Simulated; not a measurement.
Species: C₆H₁₁, net charge 0, doublet state. It need not be the lowest isomer of its formula. SMILES: C[C@H]1C[CH]CC1
Structure (B3LYP-D3(BJ)/def2-TZVP minimum search):
```
C
H 1 1.0961
C 1 1.5209 2 108.77
H 3 1.0923 1 111.36 2 59.90
H 3 1.0923 4 107.72 1 122.42
H 3 1.0934 4 107.79 5 116.04
C 1 1.5375 2 107.78 3 124.68
H 7 1.0910 1 112.69 2 -46.79
H 7 1.0947 8 107.47 1 120.22
C 7 1.5397 8 113.31 9 121.32
H 10 1.0948 7 112.92 8 -84.66
H 10 1.1010 11 105.68 7 -120.77
C 10 1.4941 11 113.28 12 -122.01
H 13 1.0808 10 124.22 11 46.54
C 13 1.4914 14 124.38 10 179.92
H 15 1.0951 13 113.57 14 45.22
H 15 1.1026 16 105.70 13 122.35
```
Charge 0, spin multiplicity 2.


Wanted: enthalpy of formation at 298 K (from the atomisation energy, B3LYP-D3(BJ)/def2-TZVP harmonic zero-point and thermal terms from the program, and the atoms' enthalpies of formation in the G2/97 table; no spin-orbit terms, and no core term in the frozen-core levels), in eV. Cores are frozen in the correlated levels unless marked. Open shells are spin-unrestricted. No spin-orbit coupling. Non-relativistic. The coupled-cluster limit lacks core correlation, which all-electron functionals hold. CBS(X,Y): correlation extrapolated as X^-3; Hartree-Fock from the larger set. [CCSD(T)-MP2]/basis is that difference in the basis named.

| level | program | enthalpy of formation at 298 K (eV) |
|---|---|---|
| HF/6-31G | unnamed code | 20.06 |
| PBE/def2-TZVPD | unnamed code | -0.34 |
| BLYP/def2-TZVPD | unnamed code | 2.15 |
| revPBE-D3(BJ)/def2-TZVPD | unnamed code + dftd3 | 1.06 |
| r2SCAN/def2-TZVPD | unnamed code | 0.62 |
| PBE0/def2-SVP | unnamed code | -0.48 |
| PBE0-D3(BJ)/def2-TZVP | unnamed code + dftd3 | 0.02 |
| PBE0-D4/def2-TZVPD | unnamed code + dftd4 | 0.04 |
| PBE0/def2-TZVP | unnamed code | 0.35 |
| BHLYP-D3(BJ)/def2-TZVPD | unnamed code + dftd3 | 2.28 |
| BHLYP/def2-TZVPD | unnamed code | 2.77 |
| HSE06-D3(BJ)/def2-TZVPD | unnamed code + dftd3 | 0.04 |
| CAM-B3LYP-D4/def2-TZVPD | unnamed code + dftd4 | 0.53 |
| LC-wPBE-D4/def2-TZVPD | unnamed code + dftd4 | 0.20 |
| RPA@PBE/cc-pVTZ | unnamed code | 5.40 |
| MP2/cc-pVTZ | unnamed code | 1.69 |
| CCSD/6-31G* | unnamed code | 7.06 |
| CCSD/cc-pVDZ | unnamed code | 6.22 |
| CCSD/cc-pVTZ | unnamed code | 3.32 |
| CCSD(T)/STO-3G | unnamed code | -2.92 |
| RI-MP2/CBS(cc-pVTZ,cc-pVQZ)+[CCSD(T)-MP2]/cc-pVTZ | unnamed code | 0.93 |
